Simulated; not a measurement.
The Cl1–Cl2 bond of Cl2 is stretched (multiplicity 1).


Correlated levels freeze the cores.

The values were computed with an electronic-structure code. Values without a source in brackets are computed.

FIC-MRCISD+Q on CASSCF(14,8)/cc-pV(D+d)Z, total energies (hartree):

```json
[
 {"R (Å)": "2.013", "CASSCF": "-918.989574", "MRCISD": "-919.250267", "weight c² of the reference": "0.90855"},
 {"R (Å)": "3.524", "CASSCF": "-918.935579", "MRCISD": "-919.185601", "weight c² of the reference": "0.91015"},
 {"R (Å)": "8.054", "CASSCF": "-918.934447", "MRCISD": "-919.183789", "weight c² of the reference": "0.91040"}
]
```

Task: Add the Davidson correction (E_MRCISD − E_CASSCF)(1 − c²)/c² and give the energies above the first point at the three levels.

Result: 
Corrections (hartree): -0.026240, -0.024681, -0.024540. Above the first point (kcal/mol):
- R = 3.524 Å: CASSCF 33.9, MRCISD 40.6, with the correction 41.6
- R = 8.054 Å: CASSCF 34.6, MRCISD 41.7, with the correction 42.8
